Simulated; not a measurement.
Nudged elastic band run: BClFH3

Input file:

```yaml
crystal:
  periodic: [false, false, false]
  atoms:
    - { symbol: B, position_ang: [-0.053758, -0.484556, -0.158143] }
    - { symbol: H, position_ang: [-0.218969, -0.940342, 0.93722] }
    - { symbol: F, position_ang: [1.176359, -0.237024, -0.543554] }
    - { symbol: H, position_ang: [-0.94496, -0.281155, -0.930913] }
    - { symbol: Cl, position_ang: [-0.338246, 2.571419, 1.271406] }
    - { symbol: H, position_ang: [0.630374, 2.294958, 2.048685] }
basis:
  gaussian: { orbitals: def2-SVP }
hamiltonian:
  xc: hf
neb:
  order_check: false
  images: 5
  f_tol: 0.05
  max_iterations: 60
  final_atoms:
    - { symbol: B, position_ang: [-0.07339725, 0.60105754, -0.66110731] }
    - { symbol: H, position_ang: [0.31860367, -0.36020398, 2.56236089] }
    - { symbol: F, position_ang: [1.08454713, 0.07112865, -0.93007082] }
    - { symbol: H, position_ang: [-1.04314661, -0.08307867, -0.58234122] }
    - { symbol: Cl, position_ang: [-0.17004166, 2.33756544, -0.42380773] }
    - { symbol: H, position_ang: [0.13423473, 0.35683102, 2.65966718] }
  initial_path:
    images:
      - { positions_ang: [[-0.053758, -0.484556, -0.158143], [-0.218969, -0.940342, 0.93722], [1.176359, -0.237024, -0.543554], [-0.94496, -0.281155, -0.930913], [-0.338246, 2.571419, 1.271406], [0.630374, 2.294958, 2.048685]] }
      - { positions_ang: [[-0.02468841, -0.32375538, -0.10526615], [-0.14178088, -0.62694043, 1.13826167], [1.17876176, -0.13754092, -0.57706265], [-0.95905974, -0.20777972, -0.82338021], [-0.22367049, 2.39709166, 1.07379932], [0.42123776, 1.8222248, 1.91834901]] }
      - { positions_ang: [[0.00438118, -0.16295476, -0.05238929], [-0.06459275, -0.31353885, 1.33930334], [1.18116452, -0.03805784, -0.6105713], [-0.97315948, -0.13440445, -0.71584741], [-0.10909498, 2.22276431, 0.87619265], [0.21210151, 1.3494916, 1.78801302]] }
      - { positions_ang: [[0.03345077, -0.00215415, 0.00048756], [0.01259537, -0.00013728, 1.54034502], [1.18356728, 0.06142523, -0.64407995], [-0.98725922, -0.06102917, -0.60831462], [0.00548054, 2.04843697, 0.67858597], [0.00296527, 0.8767584, 1.65767703]] }
      - { positions_ang: [[-0.00216524, 0.19891641, -0.22004406], [0.11459814, -0.12015951, 1.88101697], [1.15056056, 0.06465971, -0.73941024], [-1.00588835, -0.06837901, -0.59965682], [-0.05302686, 2.14481312, 0.3111214], [0.04672175, 0.70344927, 1.99167375]] }
      - { positions_ang: [[-0.03778124, 0.39998697, -0.44057568], [0.21660091, -0.24018174, 2.22168893], [1.11755385, 0.06789418, -0.83474053], [-1.02451748, -0.07572884, -0.59099902], [-0.11153426, 2.24118928, -0.05634316], [0.09047824, 0.53014015, 2.32567046]] }
      - { positions_ang: [[-0.07339725, 0.60105754, -0.66110731], [0.31860367, -0.36020398, 2.56236089], [1.08454713, 0.07112865, -0.93007082], [-1.04314661, -0.08307867, -0.58234122], [-0.17004166, 2.33756544, -0.42380773], [0.13423473, 0.35683102, 2.65966718]] }
```

Run as:

```bash
$ dft run input.yaml --threads 1 --pin off --max-ram 2048MiB --backend cpu --events-out ev --progress --plain --runs-dir out
```

Output, in part (warnings, iteration lines, the closing report on the highest movable image, with atoms numbered from 0):

```
NEB end point (image 0): max|allowed force component| = 1.931e-2 eV/Å (the criterion of neb.relax_end_points is 1.000e-2)
NEB end point (image 6): max|allowed force component| = 2.011e-2 eV/Å (the criterion of neb.relax_end_points is 1.000e-2)
NEB iter   1: max|band force component| = 5.809e0 eV/Å  barrier→ = 3.0250 eV  barrier← = 3.6305 eV  Δτ_max = 0.2000 Å  (234 SCF iters)
NEB iter   2: max|band force component| = 2.810e0 eV/Å  barrier→ = 1.7492 eV  barrier← = 2.3547 eV  Δτ_max = 0.1998 Å  (177 SCF iters)
NEB iter   3: max|band force component| = 2.346e0 eV/Å  barrier→ = 1.5696 eV  barrier← = 2.1751 eV  Δτ_max = 0.1991 Å  (170 SCF iters)
NEB iter   4: max|band force component| = 3.813e0 eV/Å  barrier→ = 1.4630 eV  barrier← = 2.0685 eV  Δτ_max = 0.0962 Å  (158 SCF iters)
NEB iter   5: max|band force component| = 9.178e-1 eV/Å  barrier→ = 1.5241 eV  barrier← = 2.1296 eV  Δτ_max = 0.1901 Å  (161 SCF iters)
NEB iter   6: max|band force component| = 4.236e0 eV/Å  barrier→ = 1.4013 eV  barrier← = 2.0068 eV  Δτ_max = 0.0986 Å  (160 SCF iters)
NEB iter   7: max|band force component| = 1.606e0 eV/Å  barrier→ = 1.5424 eV  barrier← = 2.1479 eV  Δτ_max = 0.0957 Å  (161 SCF iters)
NEB iter   8: max|band force component| = 1.225e0 eV/Å  barrier→ = 1.4938 eV  barrier← = 2.0992 eV  Δτ_max = 0.0770 Å  (160 SCF iters)
NEB iter   9: max|band force component| = 4.771e-1 eV/Å  barrier→ = 1.5466 eV  barrier← = 2.1520 eV  CI = image 3  Δτ_max = 0.0473 Å  (166 SCF iters)
NEB iter  10: max|band force component| = 2.813e-1 eV/Å  barrier→ = 1.5466 eV  barrier← = 2.1521 eV  CI = image 3  Δτ_max = 0.0611 Å  (165 SCF iters)
NEB iter  11: max|band force component| = 3.459e-1 eV/Å  barrier→ = 1.5414 eV  barrier← = 2.1469 eV  CI = image 3  Δτ_max = 0.0306 Å  (163 SCF iters)
NEB iter  12: max|band force component| = 6.601e-1 eV/Å  barrier→ = 1.5393 eV  barrier← = 2.1448 eV  CI = image 3  Δτ_max = 0.0154 Å  (166 SCF iters)
NEB iter  13: max|band force component| = 3.702e-1 eV/Å  barrier→ = 1.5384 eV  barrier← = 2.1439 eV  CI = image 3  Δτ_max = 0.0307 Å  (169 SCF iters)
NEB iter  14: max|band force component| = 7.486e-1 eV/Å  barrier→ = 1.5377 eV  barrier← = 2.1432 eV  CI = image 3  Δτ_max = 0.0154 Å  (167 SCF iters)
NEB iter  15: max|band force component| = 1.117e-1 eV/Å  barrier→ = 1.5375 eV  barrier← = 2.1430 eV  CI = image 3  Δτ_max = 0.0153 Å  (168 SCF iters)
NEB iter  16: max|band force component| = 4.861e-2 eV/Å  barrier→ = 1.5375 eV  barrier← = 2.1430 eV  CI = image 3  Δτ_max = 0.0000 Å  (442 SCF iters)
Total energy: -15921.61500817 eV, -585.1085594918 hartree
Atom 0 at     0.037230     0.169305     0.084020 Å, force     0.006220     0.005416     0.023932 eV/Å
Atom 1 at     0.036105    -0.192064     1.347993 Å, force    -0.000945     0.000968    -0.004935 eV/Å
Atom 2 at     1.208016    -0.046693    -0.475678 Å, force    -0.007360     0.001388    -0.007759 eV/Å
Atom 3 at    -1.003500    -0.067623    -0.431410 Å, force     0.002024    -0.003554    -0.008347 eV/Å
Atom 4 at    -0.059981     2.225931     0.708316 Å, force     0.003340    -0.008587    -0.000635 eV/Å
Atom 5 at     0.032930     0.834444     1.391461 Å, force    -0.003279     0.004370    -0.002255 eV/Å
Dipole moment:    -0.175429    -0.269247     0.280443 e Å
```

It converged. Neighbouring images differ by up to 1.6 eV, so the band resolves the path poorly. A vibrational analysis at the climbing image gives one clearly imaginary mode, 1396i cm⁻¹: a first-order saddle point. The orbitals stay closed-shell, which can raise the energy where a bond breaks towards radicals; this wasn't checked here.

Final band (atoms are numbered from 1 in the order of the input):

```json
{"image": "0", "path coordinate (Å)": "0.00", "energy (kJ/mol)": "0.0", "B1–H2 (Å)": "1.20", "Cl5–H6 (Å)": "1.27", "B1–Cl5 (Å)": "3.39"}
{"image": "1", "path coordinate (Å)": "0.85", "energy (kJ/mol)": "2.1", "B1–H2 (Å)": "1.20", "Cl5–H6 (Å)": "1.27", "B1–Cl5 (Å)": "3.21"}
{"image": "2", "path coordinate (Å)": "1.70", "energy (kJ/mol)": "23.1", "B1–H2 (Å)": "1.20", "Cl5–H6 (Å)": "1.28", "B1–Cl5 (Å)": "2.84"}
{"image": "3", "path coordinate (Å)": "2.55", "energy (kJ/mol)": "148.3", "B1–H2 (Å)": "1.31", "Cl5–H6 (Å)": "1.55", "B1–Cl5 (Å)": "2.15"}
{"image": "4", "path coordinate (Å)": "3.38", "energy (kJ/mol)": "-7.0", "B1–H2 (Å)": "1.96", "Cl5–H6 (Å)": "2.28", "B1–Cl5 (Å)": "1.80"}
{"image": "5", "path coordinate (Å)": "4.20", "energy (kJ/mol)": "-53.5", "B1–H2 (Å)": "2.68", "Cl5–H6 (Å)": "3.02", "B1–Cl5 (Å)": "1.76"}
{"image": "6", "path coordinate (Å)": "5.03", "energy (kJ/mol)": "-58.4", "B1–H2 (Å)": "3.39", "Cl5–H6 (Å)": "3.68", "B1–Cl5 (Å)": "1.76"}
```

Run time: 37 s on 1 thread of Arm Neoverse V2, with other jobs on the host, peak memory 0.096 GiB.
